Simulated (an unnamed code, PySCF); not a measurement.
Molecule: trichloro(methyl)silane, CH3Cl3Si, charge 0, multiplicity 1. 
Coordinates optimised at B3LYP-D3(BJ)/def2-TZVP (unnamed code):
```
Si
C 1 1.8454
H 2 1.0907 1 110.00
H 2 1.0907 3 108.94 1 -120.64
H 2 1.0907 3 108.94 4 -118.71
Cl 1 2.0499 2 110.57 3 60.00
Cl 1 2.0499 2 110.57 3 -60.00
Cl 1 2.0499 2 110.57 3 180.00
```

PBE beside other levels, property by property. Valence correlation only, unless marked. UHF or UKS for open shells. No spin-orbit coupling. No relativistic terms. CBS(X,Y): correlation extrapolated as X^-3; Hartree-Fock from the larger set. The bracket is a focal-point correction in the basis named. Rows marked 298 K are enthalpies with B3LYP-D3(BJ) harmonic zero-point and thermal terms. Enthalpies of formation rest on the atoms' values in the G2/97 table (older ones for B and Si), with no core term in the frozen-core levels. Frequencies are from the unnamed code or PySCF. The coupled-cluster column (unnamed code) is a level with limits of its own: (a) RI-MP2/CBS(aug-cc-pV(T+d)Z,aug-cc-pV(Q+d)Z)+[CCSD(T)-MP2]/aug-cc-pV(T+d)Z; (b) RI-MP2/CBS(cc-pV(T+d)Z,cc-pV(Q+d)Z)+[CCSD(T)-MP2]/cc-pV(T+d)Z.

```csv
property,PBE/def2-TZVPD (unnamed code),r2SCAN-D4/def2-TZVPD (unnamed code + dftd4),wB97M-V/def2-TZVPD (unnamed code),CCSD(T)/cc-pV(D+d)Z (unnamed code),coupled cluster,measured
"Cl-Si bond dissociation enthalpy, 298 K, to C[Si](Cl)Cl + Cl atom (kcal/mol)",107.9,109.9,114.6,102.2,114.2 (a),-
"C-H bond dissociation enthalpy, 298 K, to [CH2][Si](Cl)(Cl)Cl + H atom (kcal/mol)",99.4,98.0,102.8,98.0,103.5 (b),-
"C-Si bond dissociation enthalpy, 298 K, to [CH3] (CH3) + Cl[Si](Cl)Cl (kcal/mol)",87.2,86.4,95.8,88.9,95.5 (b),-
enthalpy of formation at 298 K by atomisation (kcal/mol),-140.1,-143.6,-142.2,-75.8,-140.6 (a),-126.4
```

Measured values: CRC Handbook, as tabulated in the package chemicals; they hold spin-orbit effects, and any other conformers, which all levels lack, and core correlation, which the frozen-core levels lack. This is an older compilation, not checked against later work.

As the rows show:
- Cl-Si bond dissociation enthalpy, 298 K, to C[Si](Cl)Cl + Cl atom: PBE lies 6.3 kcal/mol below coupled cluster.
- C-H bond dissociation enthalpy, 298 K, to [CH2][Si](Cl)(Cl)Cl + H atom: PBE lies 4.1 kcal/mol below coupled cluster.
- C-Si bond dissociation enthalpy, 298 K, to [CH3] (CH3) + Cl[Si](Cl)Cl: PBE lies 8.3 kcal/mol below coupled cluster.
- enthalpy of formation at 298 K by atomisation: PBE lies 13.7 kcal/mol below the tabulated measured value, but close to coupled cluster. The two other functionals also lie far below the tabulated value, which is therefore doubtful, so this gap shouldn't be read as PBE's error.
